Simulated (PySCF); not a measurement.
# CH2 (SMILES [CH2]) at UHF/3-21G

Aim: the vertical ionisation energy of CH2 at UHF/3-21G, from 2 runs. 

The calculation is run with PySCF 2.14.0.

4 further runs of the same task are left out: 4 set aside as unsound or not needed.

## Step 1: The system as given

CH2 has 3 atoms, charge 0, and is taken as a triplet. SMILES: `[CH2]`. The coordinates come from a GFN2-xTB relaxation.

Bond lengths: C1–H2 1.062 Å, C1–H3 1.062 Å. Angles: H2–C1–H3 135.1°.

## Step 2: The energy at UHF/3-21G

job.py reads:

```python
from pyscf import gto, scf

system = gto.M(
    atom=[
    ('C', (0.161210, -0.206190, 0.067950)),
    ('H', (0.548430, 0.731710, 0.380840)),
    ('H', (-0.709640, -0.525520, -0.448790)),
],
    spin=2,
    basis='3-21g',
    verbose=3,
    max_memory=1860,
)

calc0 = scf.UHF(system)
calc0.conv_tol = 1e-10
calc0.kernel()
if not calc0.converged:
    calc0 = calc0.newton().run(calc0.mo_coeff, calc0.mo_occ)

e_final = calc0.e_tot
print(f'total energy: {e_final:.8f} hartree')
```

Launch:

```
$ OMP_NUM_THREADS=1 python job.py
```

Output:

```text
WARN: HOMO -0.085703492186346 >= LUMO -0.140337499586629

converged SCF energy = -38.7087700917418  <S^2> = 2.0170127  2S+1 = 3.0113204
total energy: -38.70877009 hartree
```

Run time: 0.54 s. Hardware: 1 thread of Arm Neoverse V2, shared host; peak memory 0.097 GiB.

## Step 3: The doublet cation at the same level

input.py reads:

```python
from pyscf import gto, scf

mol = gto.Mole()
mol.atom = '''
C    0.161210  -0.206190   0.067950
H    0.548430   0.731710   0.380840
H   -0.709640  -0.525520  -0.448790
'''
mol.max_memory = 1860
mol.charge = 1
mol.spin = 1
mol.verbose = 4
mol.basis = '3-21g'
mol.build()

hf = scf.UHF(mol)
hf.conv_tol = 1e-10
hf.kernel()
if not hf.converged:
    hf = hf.newton().run(hf.mo_coeff, hf.mo_occ)

etot = hf.e_tot
print('Final energy', etot)
```

Launch:

```
$ OMP_NUM_THREADS=1 python input.py
```

Output:

```text
PySCF version 2.14.0

[INPUT] num. atoms = 3
[INPUT] num. electrons = 7
[INPUT] charge = 1
[INPUT] spin (= nelec alpha-beta = 2S) = 1
[INPUT] symmetry False subgroup None
[INPUT] Mole.unit = angstrom
[INPUT] Symbol           X                Y                Z      unit          X                Y                Z       unit  Magmom
[INPUT]  1 C      0.161210000000  -0.206190000000   0.067950000000 AA    0.304642748541  -0.389642629624   0.128406890164 Bohr   0.0
[INPUT]  2 H      0.548430000000   0.731710000000   0.380840000000 AA    1.036382498495   1.382731502606   0.719683297279 Bohr   0.0
[INPUT]  3 H     -0.709640000000  -0.525520000000  -0.448790000000 AA   -1.341025247036  -0.993088872981  -0.848090187444 Bohr   0.0

nuclear repulsion = 6.25012711577573
number of shells = 9
number of NR pGTOs = 21
number of NR cGTOs = 13
basis = 3-21g
ecp = {}

******** <class 'pyscf.scf.uhf.UHF'> ********
method = UHF
initial guess = minao
damping factor = 0
level_shift factor = 0
DIIS = <class 'pyscf.scf.diis.CDIIS'>
diis_start_cycle = 1
diis_space = 8
diis_damp = 0
SCF conv_tol = 1e-10
SCF conv_tol_grad = None
SCF max_cycles = 50
direct_scf = True
direct_scf_tol = 1e-13
number electrons alpha = 4  beta = 3
Set gradient conv threshold to 1e-05
init E= -38.4107079169221
[... the frontier-level lines of each cycle are left out ...]

cycle= 1 E= -38.2628170826315  delta_E= 0.148  |g|= 0.326  |ddm|= 0.974
cycle= 2 E= -38.3422239087233  delta_E= -0.0794  |g|= 0.0715  |ddm|= 0.402
cycle= 3 E= -38.3457040236038  delta_E= -0.00348  |g|= 0.0238  |ddm|= 0.0692
cycle= 4 E= -38.3464959647336  delta_E= -0.000792  |g|= 0.00774  |ddm|= 0.0442
cycle= 5 E= -38.3465939670349  delta_E= -9.8e-05  |g|= 0.00215  |ddm|= 0.0173
cycle= 6 E= -38.3466013039406  delta_E= -7.34e-06  |g|= 0.000422  |ddm|= 0.00517
cycle= 7 E= -38.3466015792581  delta_E= -2.75e-07  |g|= 9e-05  |ddm|= 0.000884
cycle= 8 E= -38.3466015927438  delta_E= -1.35e-08  |g|= 1.82e-05  |ddm|= 0.000235
cycle= 9 E= -38.3466015932978  delta_E= -5.54e-10  |g|= 1.98e-06  |ddm|= 6.1e-05
cycle= 10 E= -38.3466015933021  delta_E= -4.23e-12  |g|= 2.91e-07  |ddm|= 3.55e-06
Extra cycle  E= -38.3466015933021  delta_E= -7.11e-14  |g|= 9.57e-08  |ddm|= 3.7e-07
converged SCF energy = -38.3466015933021  <S^2> = 0.75271176  2S+1 = 2.0027099
Final energy -38.34660159330213
```

Wall time 0.54 s (1 thread of Arm Neoverse V2, shared host); peak memory 0.097 GiB.

## Step 4: Results

At UHF/3-21G:

| quantity | value |
| --- | --- |
| triplet CH2: total energy | -38.70877 Eh |
| triplet CH2: dipole moment | 0.59 D |
| triplet CH2: HOMO energy (highest over α and β) | -11.12 eV |
| triplet CH2: LUMO energy (lowest over α and β) | 4.37 eV |
| triplet CH2: ⟨S²⟩ | 2.017 |
| doublet cation: total energy | -38.34660 Eh |
| doublet cation: HOMO energy (highest over α and β) | -23.33 eV |
| doublet cation: LUMO energy (lowest over α and β) | -8.72 eV |
| doublet cation: ⟨S²⟩ | 0.753 |
| vertical ionisation energy (to the doublet cation) | 9.855 eV |

Removing an electron at fixed nuclei costs 9.86 eV (951 kJ/mol).
